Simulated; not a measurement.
Input file:

```yaml
crystal:
  periodic: [false, false, false]
  atoms:
    - {symbol: N, position_ang: [0.000000, 0.000000, 0.545667]}
    - {symbol: Mg, position_ang: [0.000000, 0.000000, -2.102333]}
    - {symbol: H, position_ang: [0.000000, 0.000000, 1.556667]}
basis:
  gaussian: {orbitals: 6-31G}
magnetization: {spin_polarized: true, initial_magnetization: 2}
correlation: {method: ccsdt_q, electrons: all}
scf: {omitted_lower_state_checks: [cluster_reference]}
```

```sh
$ dft run in.yaml --threads 1 --pin off --events-out ev --progress --plain --max-ram 2393MiB
```

The program prints:

```
these checks for a lower state are left out or cut short: cluster_reference
498 factors; integrals over basis functions are off by at most 9.6e-8 eV
mean field evaluation 1: about -6922.4792 eV, gradient 1.8e1 eV
mean field evaluation 2: about -6922.4970 eV, gradient 1.8e1 eV
mean field evaluation 4: about -6924.6261 eV, gradient 1.7e0 eV
mean field evaluation 8: about -6924.7113 eV, gradient 1.5e-1 eV
mean field evaluation 16: about -6924.7121 eV, gradient 8.4e-6 eV
mean field evaluation 32: about -6926.1752 eV, gradient 4.6e-3 eV
mean field evaluation 64: about -6925.5888 eV, gradient 5.1e0 eV
mean field evaluation 96: about -6926.1732 eV, gradient 1.2e-4 eV
mean field evaluation 128: about -6926.1701 eV, gradient 1.7e-1 eV
mean field evaluation 160: about -6926.1722 eV, gradient 9.9e-2 eV
...
mean field -6926.17520251 eV, -254.5322439621 hartree, gradient 8.4e-7 eV, S^2 2.088656; 17 other end points of the search recorded, 0 dependent functions left out
reference -6926.17520251 eV, -254.5322439621 hartree; 11, 9 occupied and 13, 15 virtual orbitals, 498 factors
second order -2.10626298 eV of doubles, -0.00000000 eV of singles
...
cycle  14  -2.88206146 eV  change    1.2e-4 eV  update   1.4e-4
cycle  15  -2.88202855 eV  change    3.3e-5 eV  update   9.6e-5
cycle  16  -2.88202711 eV  change    1.4e-6 eV  update   6.4e-5
cycle  17  -2.88204603 eV  change   -1.9e-5 eV  update   4.0e-5
cycle  18  -2.88206591 eV  change   -2.0e-5 eV  update   2.4e-5
cycle  19  -2.88206808 eV  change   -2.2e-6 eV  update   1.5e-5
cycle  20  -2.88206606 eV  change    2.0e-6 eV  update   9.9e-6
cycle  21  -2.88206342 eV  change    2.6e-6 eV  update   6.6e-6
cycle  22  -2.88206071 eV  change    2.7e-6 eV  update   3.7e-6
cycle  23  -2.88206024 eV  change    4.6e-7 eV  update   2.4e-6
perturbative correction -0.00275222 eV, -0.0001011422 hartree
Total energy: -6929.06001497 eV, -254.6382588648 hartree
Checks for a lower state left out: cluster_reference
```

Ran on 1 thread of Arm Neoverse V2, shared host: 12 s wall, 0.35 GiB peak host memory.
